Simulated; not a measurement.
# C2H3NS: the cost of one run

All numbers are computed with an electronic-structure code, driven from Python. Level of theory: CAM-B3LYP/pcseg-2.

### 1 The structure

Bond lengths: N1–C2 1.230 Å, C2–C3 1.484 Å, C3–S4 1.592 Å, N1–H5 1.034 Å, C2–H6 1.117 Å, C3–H7 1.162 Å. Angles: N1–C2–C3 122.0°, N1–C2–H6 121.5°, C3–C2–H6 116.5°, C2–N1–H5 114.2°, C2–C3–S4 122.9°, C2–C3–H7 113.3°, S4–C3–H7 123.7°.

The script holds or builds the structure itself.

### 2 The script

File bde_c2h3ns.py:

```python
import dft as az


def energy_of(molecule, charge=0, unpaired=0):
    calc = molecule.calculation().basis(gaussian="pcseg-2").functional("cam_b3lyp")
    if charge:
        calc = calc.charge(charge)
    if unpaired:
        calc = calc.spin("collinear", total=unpaired)
    return calc.run().report["free_energy_ev"]

GEOMETRY = """
N    -1.06210    0.98970   -0.28420
C     0.07270    0.70340    0.09270
C     0.55960   -0.69760    0.12990
S    -0.32970   -1.93570   -0.33040
H    -1.62930    0.17650   -0.57840
H     0.79500    1.49010    0.41930
H     1.65500   -0.79450    0.50540
"""

def without(molecule, index):
    rest = az.Crystal.molecule()
    for i, site in enumerate(molecule.cartesian_sites):
        if i != index:
            rest = rest.atom(site.symbol, site.position_ang)
    return rest

c2h3ns = az.Crystal.molecule()
for line in GEOMETRY.strip().splitlines():
    symbol, *xyz = line.split()
    c2h3ns = c2h3ns.atom(symbol, [float(v) for v in xyz])

whole = energy_of(c2h3ns, 0)
hydrogen = energy_of(az.Crystal.molecule().atom("H", (0, 0, 0)), 0, 1)
print(f"E(molecule) = {whole:.5f} eV, E(H) = {hydrogen:.5f} eV")
for index in [4, 5, 6]:
    radical = energy_of(without(c2h3ns, index), 0, 1)
    print(f"H{index}: homolysis {96.485332 * (radical + hydrogen - whole):.1f} kJ/mol")
```

### 3 The input behind the calls

The engine receives this input (first run):

```yaml
crystal:
  periodic: [false, false, false]
  atoms:
    - { symbol: "N", position_ang: [-1.0621, 0.9897, -0.2842] }
    - { symbol: C, position_ang: [0.0727, 0.7034, 0.0927] }
    - { symbol: C, position_ang: [0.5596, -0.6976, 0.1299] }
    - { symbol: S, position_ang: [-0.3297, -1.9357, -0.3304] }
    - { symbol: H, position_ang: [-1.6293, 0.1765, -0.5784] }
    - { symbol: H, position_ang: [0.795, 1.4901, 0.4193] }
    - { symbol: H, position_ang: [1.655, -0.7945, 0.5054] }
basis:
  gaussian:
    orbitals: pcseg-2
hamiltonian:
  xc: cam_b3lyp
```

### 4 Launch

Launch:

```bash
> python bde_c2h3ns.py
```

**Question.** How long does this script take on 1 thread of Arm Neoverse V2, shared host, and how much memory does it need?

About 34 s, with a peak of 0.41 GiB.
